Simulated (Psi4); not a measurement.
# C2HCl2 (SMILES [CH]=C(Cl)Cl) at 4 levels

Aim: a comparison of 4 runs (UHF/3-21G, UHF/def2-SVP, UTPSS/def2-SVP, UCCSD/def2-SVP) of C2HCl2. 

Program for the calculation: Psi4 1.11.

7 further runs of the same task are left out: 3 that didn't finish, 4 set aside as unsound or not needed.

## 1. The system as given

C2HCl2: 5 atoms, total charge 0, spin state doublet. SMILES: `[CH]=C(Cl)Cl`. Geometry: relaxed at GFN2-xTB.

Bond lengths: C1–C2 1.276 Å, C2–Cl3 1.716 Å, C2–Cl4 1.799 Å, C1–H5 1.057 Å. Angles: C1–C2–Cl3 126.8°, C1–C2–Cl4 121.6°, Cl3–C2–Cl4 111.6°, C2–C1–H5 146.9°.

## 2. Energy and gradient at UHF/3-21G (run 1)

Contents of c2hcl2.json:

```json
{
 "schema_name": "qcschema_input",
 "schema_version": 1,
 "molecule": {
  "schema_name": "qcschema_molecule",
  "schema_version": 2,
  "symbols": ["C", "C", "Cl", "Cl", "H"],
  "geometry": [-0.01109269, 1.86351562, 0.22956393, 0.29636575, -0.52693123, 0.13946179, 2.65672816, -2.23462004, 1.56327594, -1.8298596, -2.5329889, -1.59566584, -1.11214162, 3.43100565, -0.33663581],
  "molecular_charge": 0,
  "molecular_multiplicity": 2,
  "fix_symmetry": "c1"
 },
 "driver": "gradient",
 "model": {
  "method": "hf",
  "basis": "3-21G"
 },
 "keywords": {
  "reference": "uhf",
  "puream": true,
  "e_convergence": 1e-09,
  "d_convergence": 1e-08,
  "scf_type": "pk",
  "maxiter": 200,
  "scf_properties": ["WIBERG_LOWDIN_INDICES", "QUADRUPOLE", "DIPOLE"]
 }
}
```

On the command line:

```sh
$ psi4 --qcschema c2hcl2.json -n 1 --memory 1600MB
```

stdout:

```text
[...]
  Running in c1 symmetry.
[...]
  Nuclear repulsion =  178.717731591201954
[...]
  Multiplicity = 2
[...]
  Nalpha       = 24
  Nbeta        = 23
[...]
    Number of basis functions: 46
[...]
   @UHF iter   1:  -990.29606685580745   -3.21238e-01   6.00632e-03 DIIS/ADIIS
[...]
   @UHF iter  19:  -990.36829495346524   -3.41061e-13   5.89070e-09 DIIS
[...]
   @S^2 Observed:                9.853777311E-01
[...]
  @UHF Final Energy:  -990.36829495346524
   => Energetics <=
    Nuclear Repulsion Energy =            178.7177315912019537
    One-Electron Energy =               -1722.3568916510673716
    Two-Electron Energy =                 553.2708651064001515
    Total Energy =                       -990.3682949534652380
  UHF NO Occupations:
  HONO-2 :   22  A 1.9918709
  HONO-1 :   23  A 1.8916043
[...]
  -Total Gradient:
     Atom            X                  Y                   Z
    ------   -----------------  -----------------  -----------------
       1       -0.008001902369    -0.035521574370    -0.010108749538
       2        0.021616436155     0.009604723902     0.016292854892
       3       -0.031901224560     0.016183303131    -0.020135580194
       4        0.013087082810     0.007989949812     0.010109369381
       5        0.005199607964     0.001743597524     0.003842105460
[...]
```

The result, in JSON:

```text
{
 "driver": "gradient",
 "model": {
  "method": "hf",
  "basis": "3-21G"
 },
 "success": true,
 "return_result": [-0.008001902369479036, -0.035521574369826364, -0.010108749537720368, 0.02161643615547168, 0.009604723902348733, 0.016292854891737207, -0.03190122456036029, 0.016183303130910362, -0.02013558019412854, 0.013087082809992524, 0.007989949811741018, 0.010109369381305015, 0.005199607964071984, 0.0017435975239182278, 0.0038421054600599885],
 "properties": {
  "calcinfo_nbasis": 46,
  "calcinfo_nmo": 46,
  "calcinfo_nalpha": 24,
  "calcinfo_nbeta": 23,
  "calcinfo_natom": 5,
  "nuclear_repulsion_energy": 178.71773159120195,
  "return_energy": -990.3682949534652,
  "return_gradient": [-0.008001902369479036, -0.035521574369826364, -0.010108749537720368, 0.02161643615547168, 0.009604723902348733, 0.016292854891737207, -0.03190122456036029, 0.016183303130910362, -0.02013558019412854, 0.013087082809992524, 0.007989949811741018, 0.010109369381305015, 0.005199607964071984, 0.0017435975239182278, 0.0038421054600599885],
  "scf_one_electron_energy": -1722.3568916510674,
  "scf_two_electron_energy": 553.2708651064002,
  "scf_dipole_moment": [-0.1623745569374031, 0.8538778008400993, -0.004222740681885995],
  "scf_total_energy": -990.3682949534652,
  "scf_total_gradient": [-0.008001902369479036, -0.035521574369826364, -0.010108749537720368, 0.02161643615547168, 0.009604723902348733, 0.016292854891737207, -0.03190122456036029, 0.016183303130910362, -0.02013558019412854, 0.013087082809992524, 0.007989949811741018, 0.010109369381305015, 0.005199607964071984, 0.0017435975239182278, 0.0038421054600599885],
  "scf_iterations": 19
 }
}
```

Wall time 3 s (1 thread of AMD EPYC 7R43 (Zen 3), shared host); peak memory 0.18 GiB.

## 3. Energy and gradient at UHF/def2-SVP (run 2)

Contents of input.dat:

```
memory 1600 MB

molecule m {
  0 2
  C     -0.005870     0.986130     0.121480
  C      0.156830    -0.278840     0.073800
  Cl     1.405880    -1.182510     0.827250
  Cl    -0.968320    -1.340400    -0.844390
  H     -0.588520     1.815610    -0.178140
  symmetry c1
}

set basis def2-SVP
set reference uhf
set puream true
set e_convergence 1e-09
set d_convergence 1e-08
set scf_type pk
set maxiter 200

e_tot, wfn = gradient("hf", return_wfn=True)
oeprop(wfn, "MAYER_INDICES", "QUADRUPOLE", "MULLIKEN_CHARGES", title="HF")
```

On the command line:

```sh
$ psi4 -n 1 input.dat output.dat
```

output.dat:

```text
[...]
  Running in c1 symmetry.
[...]
  Nuclear repulsion =  178.717731437003408
[...]
  Multiplicity = 2
[...]
  Nalpha       = 24
  Nbeta        = 23
[...]
    Number of basis functions: 69
[...]
   @UHF iter   1:  -994.78053219483832   -3.79198e-01   4.30341e-03 DIIS/ADIIS
[...]
   @UHF iter  20:  -994.85790616964164   -1.36424e-12   4.96678e-09 DIIS
[...]
   @S^2 Observed:                9.407853701E-01
[...]
  @UHF Final Energy:  -994.85790616964164
   => Energetics <=
    Nuclear Repulsion Energy =            178.7177314370034082
    One-Electron Energy =               -1727.7606295841505926
    Two-Electron Energy =                 554.1849919775056605
    Total Energy =                       -994.8579061696416375
  UHF NO Occupations:
  HONO-2 :   22  A 1.9940293
  HONO-1 :   23  A 1.9125745
[...]
  -Total Gradient:
     Atom            X                  Y                   Z
    ------   -----------------  -----------------  -----------------
       1       -0.010596286300    -0.040098873940    -0.012490946246
       2        0.013408087738     0.062189758579     0.017287271820
       3       -0.005060038777    -0.002544965119    -0.003855947319
       4       -0.008484064517    -0.012478648061    -0.007507777114
       5        0.010732301860    -0.007067271456     0.006567398852
[...]
  Mulliken Charges: (a.u.)
   Center  Symbol    Alpha    Beta     Spin     Total
       1     C     3.79685  2.20364  1.59321 -0.00049
       2     C     2.59494  3.29750 -0.70256  0.10755
       3    CL     8.56756  8.51717  0.05039 -0.08474
       4    CL     8.62964  8.49363  0.13601 -0.12328
       5     H     0.41100  0.48806 -0.07706  0.10095
   Total alpha = 24.00000, Total beta = 23.00000, Total charge = -0.00000
  Mayer Bond Indices:
  Total Bond Index:
[...]
```

Run time: 4.8 s. Hardware: 1 thread of AMD EPYC 7R43 (Zen 3), shared host; peak memory 0.22 GiB.

Run 3 isn't shown in full; the table further down has it.

## 4. The energy at UCCSD/def2-SVP (run 4)

Contents of c2hcl2.in:

```
memory 1600 mb

molecule mol {
  0 2
  C
  C 1 r2
  Cl 2 r3 1 a3
  Cl 2 r4 1 a4 3 d4
  H 1 r5 2 a5 3 d5

  r2 = 1.276281
  r3 = 1.715935
  a3 = 126.75233
  r4 = 1.798873
  a4 = 121.6163
  d4 = -179.96702
  r5 = 1.05702
  a5 = 146.87284
  d5 = 179.99947
  symmetry c1
}

set {
  reference uhf
  puream true
  e_convergence 1e-09
  d_convergence 1e-08
  scf_type pk
  num_frozen_docc 12
  maxiter 200
}

E, wfn = energy('ccsd/def2-SVP', return_wfn=True)
```

On the command line:

```sh
$ psi4 c2hcl2.in c2hcl2.out -n 1
```

c2hcl2.out:

```text
[...]
  Running in c1 symmetry.
[...]
  Nuclear repulsion =  178.717737679676503
[...]
  Multiplicity = 2
[...]
  Nalpha       = 24
  Nbeta        = 23
[...]
    Number of basis functions: 69
[...]
   @UHF iter   1:  -994.78053224068481   -3.79198e-01   4.30340e-03 ADIIS/DIIS
[...]
   @UHF iter  20:  -994.85790617214343   -1.59162e-12   4.96677e-09 DIIS
[...]
   @S^2 Observed:                9.407849214E-01
[...]
  @UHF Final Energy:  -994.85790617214343
   => Energetics <=
    Nuclear Repulsion Energy =            178.7177376796765031
    One-Electron Energy =               -1727.7606424349073677
    Two-Electron Energy =                 554.1849985830874630
    Total Energy =                       -994.8579061721434300
  UHF NO Occupations:
  HONO-2 :   22  A 1.9940293
  HONO-1 :   23  A 1.9125747
[...]
 Multipole Moments:
 ------------------------------------------------------------------------------------
     Multipole            Electronic (a.u.)      Nuclear  (a.u.)        Total (a.u.)
 ------------------------------------------------------------------------------------
 L = 1.  Multiply by 2.5417464519 to convert [e a0] to [Debye]
 Dipole X            :         -0.0003951            0.0005120            0.0001169
 Dipole Y            :         -0.3983310            0.4549405            0.0566095
 Dipole Z            :          2.6785486           -3.3459935           -0.6674449
 Magnitude           :                                                    0.6698413
[...]
      * MP2 total energy                      = -995.346952615774399
[...]
      * CCSD total energy                     = -995.394190636504391
[...]
```

Run time: 29 s. Hardware: 1 thread of AMD EPYC 7R43 (Zen 3), shared host; peak memory 0.34 GiB.

## 5. All runs side by side

| run | level | task | integration grid | energy (Eh) | dipole moment (D) | HOMO energy (eV) | LUMO energy (eV) | wall time |
| --- | --- | --- | --- | --- | --- | --- | --- | --- |
| 1 | UHF/3-21G | gradient | – | -990.368295 | 2.21 | -10.77 | 1.75 | 3 s |
| 2 | UHF/def2-SVP | gradient | – | -994.857906 | 1.70 | -10.47 | 1.89 | 4.8 s |
| 3 | UTPSS/def2-SVP | energy | 99 radial × 590 angular | -996.804785 | 1.26 | -6.48 | -4.01 | 60 s |
| 4 | UCCSD/def2-SVP | energy | – | -995.394191 | – | -10.47 | 1.89 | 29 s |

## 6. Summary of results

```
                                                         quantity          value
                                              run 4: total energy  -995.39419 Eh
run 4: HOMO energy (Hartree–Fock orbitals) (highest over α and β)      -10.47 eV
 run 4: LUMO energy (Hartree–Fock orbitals) (lowest over α and β)        1.89 eV
              run 4: correlation energy (12 core orbitals frozen)     -536.3 mEh
                         run 4: ⟨S²⟩ of the reference determinant          0.941
                                             run 4: T1 diagnostic          0.041
```

**Reading.** Over runs 1, 2, 3 the dipole moment (its size) runs from 1.26 D (UTPSS/def2-SVP) to 2.21 D (UHF/3-21G). The two ends differ in method and basis. Spin contamination of the reference: run 1 ⟨S²⟩ = 0.99, run 2 ⟨S²⟩ = 0.94, run 4 ⟨S²⟩ = 0.94. All runs together took 97 s, the longest 60 s.
